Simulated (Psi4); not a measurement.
# HF (hydrogen fluoride) at B3LYP/heavy-aug-cc-pVDZ (sweep point 3)

What is the vertical ionisation energy of HF (hydrogen fluoride) at B3LYP/heavy-aug-cc-pVDZ (sweep point 3)? Input form: a Python script.

The calculation is run with Psi4 1.11.

## Step 1: The molecule

HF has 2 atoms, charge 0, and is taken as a singlet. SMILES: `F`. The shape is that of a PBE0-D4/def2-TZVP optimisation.

Bond lengths: F1–H2 0.920 Å.

## Step 2: A single-point energy at B3LYP/heavy-aug-cc-pVDZ (sweep point 3)

The input, calc.py:

```python
import psi4

psi4.set_memory(1600000000)
psi4.set_num_threads(1)
psi4.core.set_output_file('output.dat', False)

mol = psi4.geometry("""
F     -0.390000     0.144600    -0.196400
H      0.390000    -0.144600     0.196400
units angstrom
symmetry c1
""")

psi4.set_options({
    'basis': 'heavy-aug-cc-pVDZ',
    'reference': 'rks',
    'puream': True,
    'scf_type': 'pk',
    'dft_radial_points': 99,
    'dft_spherical_points': 590,
})

e, wfn = psi4.energy("B3LYP", return_wfn=True)
print('E =', round(e, 9))
```

On the command line:

```bash
python calc.py
```

output.dat:

```text
[...]
  Running in c1 symmetry.
[...]
  Nuclear repulsion =    5.176952311050555
[...]
  Multiplicity = 1
[...]
  Nalpha       = 5
  Nbeta        = 5
[...]
    Number of basis functions: 28
[...]
   @RKS iter   1:  -100.40263025856746   -1.82265e-01   1.47662e-02 ADIIS/DIIS
[...]
   @RKS iter   6:  -100.45992840549421   -1.18761e-07   5.39282e-07 DIIS
[...]
    Orbital Energies [Eh]
    ---------------------
    Doubly Occupied:
       1A    -24.712067     2A     -1.214123     3A     -0.560700
       4A     -0.423253     5A     -0.423253
[...]
  @RKS Final Energy:  -100.45992840549421
   => Energetics <=
    Nuclear Repulsion Energy =              5.1769523110505551
    One-Electron Energy =                -150.3406268392488414
    Two-Electron Energy =                  53.4422856808567985
    DFT Exchange-Correlation Energy =      -8.7385395581527199
    Empirical Dispersion Energy =           0.0000000000000000
    VV10 Nonlocal Energy =                  0.0000000000000000
    Total Energy =                       -100.4599284054942245
[...]
 Multipole Moments:
 ------------------------------------------------------------------------------------
     Multipole            Electronic (a.u.)      Nuclear  (a.u.)        Total (a.u.)
 ------------------------------------------------------------------------------------
 L = 1.  Multiply by 2.5417464519 to convert [e a0] to [Debye]
 Dipole X            :          0.0000000           -0.0000000            0.0000000
 Dipole Y            :         -0.0000000            0.0000000           -0.0000000
 Dipole Z            :         -0.1249694            0.8627082            0.7377388
 Magnitude           :                                                    0.7377388
[...]
```

Standard output:

```text
E = -100.459928405
```

Wall time 1.8 s (1 thread of INTEL XEON PLATINUM 8581C at 2.30GHz (Emerald Rapids), shared host); peak memory 0.32 GiB.

## Step 3: The doublet cation

The input, calc.py:

```python
import psi4

psi4.set_memory(1600000000)
psi4.set_num_threads(1)
psi4.set_output_file('run.log', False)

molecule = psi4.geometry("""
1 2
F     -0.390000     0.144600    -0.196400
H      0.390000    -0.144600     0.196400
symmetry c1
""")

options = {'basis': 'heavy-aug-cc-pVDZ', 'reference': 'uks', 'puream': True, 'scf_type': 'pk', 'dft_radial_points': 99, 'dft_spherical_points': 590, 'maxiter': 150}
psi4.set_options(options)

e_tot = psi4.energy('b3lyp')
print('E =', round(e_tot, 9))
```

On the command line:

```bash
python calc.py
```

run.log:

```text
[...]
  Running in c1 symmetry.
[...]
  Nuclear repulsion =    5.176952311050555
[...]
  Multiplicity = 2
[...]
  Nalpha       = 5
  Nbeta        = 4
[...]
    Number of basis functions: 28
[...]
   @UKS iter   1:   -99.83626852737578    3.84097e-01   8.38751e-03 ADIIS/DIIS
[...]
   @UKS iter   7:   -99.85893378967913   -1.20836e-08   5.16200e-07 DIIS
[...]
   @S^2 Observed:                7.515782103E-01
[...]
    Orbital Energies [Eh]
    ---------------------
    Alpha Occupied:
       1A    -25.381734     2A     -1.831756     3A     -1.124369
       4A     -1.093557     5A     -1.000396
    Alpha Virtual:
       6A     -0.330498     7A     -0.126294     8A     -0.122399
       9A     -0.114673    10A     -0.048801    11A      0.279461
      12A      0.525810    13A      0.552773    14A      0.650124
      15A      0.651139    16A      0.780203    17A      0.823115
      18A      0.870604    19A      1.235968    20A      1.456593
      21A      1.473791    22A      1.679293    23A      2.502926
      24A      3.748551    25A      3.778360    26A      3.781873
[...]
  @UKS Final Energy:   -99.85893378967913
   => Energetics <=
    Nuclear Repulsion Energy =              5.1769523110505551
    One-Electron Energy =                -144.4642335152573196
    Two-Electron Energy =                  47.8262946009043333
    DFT Exchange-Correlation Energy =      -8.3979471863766904
    Empirical Dispersion Energy =           0.0000000000000000
    VV10 Nonlocal Energy =                  0.0000000000000000
    Total Energy =                        -99.8589337896791278
[...]
 Multipole Moments:
 ------------------------------------------------------------------------------------
     Multipole            Electronic (a.u.)      Nuclear  (a.u.)        Total (a.u.)
 ------------------------------------------------------------------------------------
 L = 1.  Multiply by 2.5417464519 to convert [e a0] to [Debye]
 Dipole X            :          0.0000000           -0.0000000            0.0000000
 Dipole Y            :         -0.0000000            0.0000000           -0.0000000
 Dipole Z            :          0.0380269            0.8627082            0.9007351
 Magnitude           :                                                    0.9007351
[...]
```

Standard output:

```text
E = -99.85893379
```

Wall time 2.3 s (1 thread of INTEL XEON PLATINUM 8581C at 2.30GHz (Emerald Rapids), shared host); peak memory 0.32 GiB.

## Step 4: Outcome

At B3LYP/heavy-aug-cc-pVDZ (sweep point 3):

| quantity | value |
| --- | --- |
| singlet HF: total energy | -100.45993 Eh |
| singlet HF: dipole moment | 1.88 D |
| singlet HF: HOMO energy | -11.52 eV |
| singlet HF: LUMO energy | 0.88 eV |
| singlet HF: HOMO–LUMO gap | 12.40 eV |
| doublet cation: total energy | -99.85893 Eh |
| doublet cation: HOMO energy (highest over α and β) | -26.30 eV |
| doublet cation: LUMO energy (lowest over α and β) | -21.33 eV |
| doublet cation: ⟨S²⟩ | 0.752 |
| vertical ionisation energy (to the doublet cation) | 16.354 eV |

What this shows: The vertical ionisation energy comes to 16.35 eV (1578 kJ/mol). The negative HOMO energy of the first species, 11.52 eV, lies 4.84 eV below that difference.
